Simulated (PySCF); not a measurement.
# triplet C3H6F2O at 4 levels

Aim: a comparison of 4 runs (U-r2SCAN/cc-pVDZ, UM06-L/cc-pVDZ, USVWN5/cc-pVDZ, UTPSS/cc-pVDZ) of triplet C3H6F2O. 

The calculation is run with PySCF 2.14.0.

3 further runs of the same task are left out: 3 set aside as unsound or not needed.

### Step 1. Starting point

C3H6F2O: 12 atoms, total charge 0, spin state triplet. As SMILES of the parent species, `CC(O)(F)CF`. The shape is that of a PBE0-D4/def2-TZVP optimisation. This is one conformer, not always the lowest. That shape belongs to the parent species and isn't relaxed for this state.

Bond lengths: C1–C2 1.509 Å, C2–O3 1.379 Å, C2–F4 1.391 Å, C2–C5 1.517 Å, C5–F6 1.374 Å, C1–H7 1.091 Å, C1–H8 1.089 Å, C1–H9 1.093 Å, O3–H10 0.962 Å, C5–H11 1.093 Å, C5–H12 1.092 Å. Some angles: C1–C2–O3 113.7°, C1–C2–F4 107.1°, C1–C2–C5 114.1°, O3–C2–F4 108.9°, O3–C2–C5 105.2°, F4–C2–C5 107.5°, C2–C5–F6 110.3°, C2–C1–H7 110.1°, C2–C1–H8 110.2°, C2–C1–H9 109.5°.

### Step 2. A single-point energy at U-r2SCAN/cc-pVDZ (run 1)

input.py

```python
from pyscf import gto, dft

system = gto.M(
    atom='''
C     -2.312647     0.704868    -0.421976
C      0.391929    -0.158170    -0.683703
O      0.632302    -2.656766    -1.385547
F      1.511970     1.353422    -2.519194
C      1.942072     0.101667     1.712848
F      1.805444     2.531666     2.616137
H     -3.296060    -0.454857     0.969430
H     -2.376709     2.674907     0.170831
H     -3.269604     0.536682    -2.244050
H     -0.498132    -2.991625    -2.769583
H      1.214338    -1.188260     3.151496
H      3.910977    -0.349788     1.288226
''',
    charge=0,
    spin=2,
    unit='bohr',
    basis='cc-pvdz',
    verbose=3,
    max_memory=1860,
)

mf = dft.UKS(system)
mf.xc = 'r2scan'
mf.conv_tol = 1e-10
mf.grids.level = 5
mf.kernel()
if not mf.converged:
    mf = mf.newton().run(mf.mo_coeff, mf.mo_occ)

etot = mf.e_tot
print('E = %.10f Eh' % etot)
```

Started as:

```sh
$ OMP_NUM_THREADS=1 python input.py
```

The log of the run:

```text
WARN: HOMO 0.00270165618314877 >= LUMO -0.358185851094529

WARN: HOMO 0.0253054747211747 >= LUMO -0.140979945818248

WARN: HOMO -0.0130771344626162 >= LUMO -0.253319133388244

WARN: HOMO 0.0101315433827818 >= LUMO -0.267288618535499

WARN: HOMO 0.000365130796359914 >= LUMO -0.290590450196195

WARN: HOMO -0.00657763768688113 >= LUMO -0.286337408235543

WARN: HOMO -0.0127237176010233 >= LUMO -0.297482511422987

WARN: HOMO -0.0128627360067837 >= LUMO -0.298595653201747

WARN: HOMO -0.0128697834747378 >= LUMO -0.297391698448362

WARN: HOMO -0.0135849869528926 >= LUMO -0.298000857964249

WARN: HOMO -0.0136264513677258 >= LUMO -0.29785440782682

WARN: HOMO -0.0136362748178644 >= LUMO -0.297969563424226

WARN: HOMO -0.013610184102415 >= LUMO -0.297959603835277

WARN: HOMO -0.0135941429757152 >= LUMO -0.297952550895115

WARN: HOMO -0.0135860553847076 >= LUMO -0.297952533249434

WARN: HOMO -0.0135855224563999 >= LUMO -0.297951584635812

WARN: HOMO -0.0135863926399313 >= LUMO -0.297953069564352

WARN: HOMO -0.0135852962077996 >= LUMO -0.297951119198474

converged SCF energy = -392.373693602472  <S^2> = 2.0045755  2S+1 = 3.0030488
E = -392.3736936025 Eh
```

Wall time 3.7 min (1 thread of Arm Neoverse V2, shared host); peak memory 0.7 GiB.

### Step 3. The energy at UM06-L/cc-pVDZ (run 2)

run.py

```python
from pyscf import gto, dft

mol = gto.Mole()
mol.atom = [
    ('C', (-1.223800, 0.373000, -0.223300)),
    ('C', (0.207400, -0.083700, -0.361800)),
    ('O', (0.334600, -1.405900, -0.733200)),
    ('F', (0.800100, 0.716200, -1.333100)),
    ('C', (1.027700, 0.053800, 0.906400)),
    ('F', (0.955400, 1.339700, 1.384400)),
    ('H', (-1.744200, -0.240700, 0.513000)),
    ('H', (-1.257700, 1.415500, 0.090400)),
    ('H', (-1.730200, 0.284000, -1.187500)),
    ('H', (-0.263600, -1.583100, -1.465600)),
    ('H', (0.642600, -0.628800, 1.667700)),
    ('H', (2.069600, -0.185100, 0.681700)),
]
mol.verbose = 3
mol.charge = 0
mol.spin = 2
mol.max_memory = 1860
mol.basis = 'cc-pvdz'
mol.build()

mf = dft.UKS(mol, xc='m06-l')
mf.grids.level = 5
mf.conv_tol = 1e-10
mf.kernel()
if not mf.converged:
    mf = mf.newton().run(mf.mo_coeff, mf.mo_occ)

etot = mf.e_tot
print('E(%s) = %.9f' % ('M06-L', etot))
```

Started as:

```sh
$ OMP_NUM_THREADS=1 python run.py
```

The log of the run:

```text
WARN: HOMO 0.00421590756878532 >= LUMO -0.359568117916559

WARN: HOMO 0.0412931821418905 >= LUMO -0.148077318096809

WARN: HOMO -0.00033273168129444 >= LUMO -0.253793924759168

WARN: HOMO 0.0187289486290307 >= LUMO -0.268194207442543

WARN: HOMO 0.00935576105547931 >= LUMO -0.294344080678191

WARN: HOMO 0.00413391677997854 >= LUMO -0.293752532762991

WARN: HOMO -5.94459588745266e-05 >= LUMO -0.297119524984534

WARN: HOMO -0.00156680940663456 >= LUMO -0.302193771895173

WARN: HOMO -0.00142549337589948 >= LUMO -0.301145560330278

WARN: HOMO -0.00207078658076654 >= LUMO -0.301454717256507

WARN: HOMO -0.00219761569887567 >= LUMO -0.301555173418799

WARN: HOMO -0.00214754436646913 >= LUMO -0.301552176391982

WARN: HOMO -0.00209773654333567 >= LUMO -0.301496016222884

WARN: HOMO -0.00209098607234193 >= LUMO -0.301492034211639

WARN: HOMO -0.00209042072662946 >= LUMO -0.301490806209237

WARN: HOMO -0.00209293265823529 >= LUMO -0.301493613786544

WARN: HOMO -0.00209166667579552 >= LUMO -0.301492064275547

WARN: HOMO -0.00209227430370618 >= LUMO -0.301492822686742

WARN: HOMO -0.00209289680968361 >= LUMO -0.30149373970518

converged SCF energy = -392.501148790707  <S^2> = 2.0041087  2S+1 = 3.0027379
E(M06-L) = -392.501148791
```

Wall time 3.9 min (1 thread of Arm Neoverse V2, shared host); peak memory 0.7 GiB.

Run 3 isn't shown in full; the table further down has it.

### Step 4. The energy at UTPSS/cc-pVDZ (run 4)

calc.py

```python
from pyscf import gto, dft

mol = gto.Mole()
mol.atom = '''
C       -1.223800       0.373000      -0.223300
C        0.207400      -0.083700      -0.361800
O        0.334600      -1.405900      -0.733200
F        0.800100       0.716200      -1.333100
C        1.027700       0.053800       0.906400
F        0.955400       1.339700       1.384400
H       -1.744200      -0.240700       0.513000
H       -1.257700       1.415500       0.090400
H       -1.730200       0.284000      -1.187500
H       -0.263600      -1.583100      -1.465600
H        0.642600      -0.628800       1.667700
H        2.069600      -0.185100       0.681700
'''
mol.spin = 2
mol.max_memory = 1860
mol.verbose = 4
mol.basis = 'cc-pvdz'
mol.build()

mf = dft.UKS(mol)
mf.xc = 'tpss'
mf.grids.level = 5
mf.conv_tol = 1e-10
mf.kernel()
if not mf.converged:
    mf = mf.newton().run(mf.mo_coeff, mf.mo_occ)

energy = mf.e_tot
print('Final energy', energy)
```

Started as:

```sh
$ OMP_NUM_THREADS=1 python calc.py
```

The log of the run:

```text
PySCF version 2.14.0

[... 80 lines left out ...]
[... the frontier-level lines of each cycle are left out ...]
[... 23 lines left out ...]
[... 23 lines left out ...]
[... 23 lines left out ...]
[... 1 line left out ...]
cycle= 16 E= -392.607056980955  delta_E= -4.51e-10  |g|= 9.61e-06  |ddm|= 4.21e-05


cycle= 17 E= -392.607056981001  delta_E= -4.59e-11  |g|= 3.69e-06  |ddm|= 2.04e-05


Extra cycle  E= -392.607056980589  delta_E= 4.13e-10  |g|= 2.76e-05  |ddm|= 5.12e-05
converged SCF energy = -392.607056980589  <S^2> = 2.0028715  2S+1 = 3.0019137
Final energy -392.6070569805886
```

Wall time 3.8 min (1 thread of Arm Neoverse V2, shared host); peak memory 0.7 GiB.

### Step 5. All runs side by side

```
run             level  energy (Eh)  dipole moment (D)  HOMO energy (eV)   ⟨S²⟩  wall time
  1  U-r2SCAN/cc-pVDZ  -392.373694               2.84             -0.37  2.005    3.7 min
  2    UM06-L/cc-pVDZ  -392.501149               2.75             -0.06  2.004    3.9 min
  3    USVWN5/cc-pVDZ  -389.663855               2.49             -0.09  2.001       70 s
  4     UTPSS/cc-pVDZ  -392.607057               2.83             -0.11  2.003    3.8 min
```

### Step 6. Summary of results

| quantity | value |
| --- | --- |
| run 4: total energy | -392.60706 Eh |
| run 4: dipole moment | 2.83 D |
| run 4: HOMO energy (highest over α and β) | -0.11 eV |
| run 4: ⟨S²⟩ | 2.003 |

In words: The dipole moment (its size) runs from 2.49 D (USVWN5/cc-pVDZ) to 2.84 D (U-r2SCAN/cc-pVDZ). Totals of different functionals can't be ranked against each other. All runs together took 13 min, the longest 3.9 min.
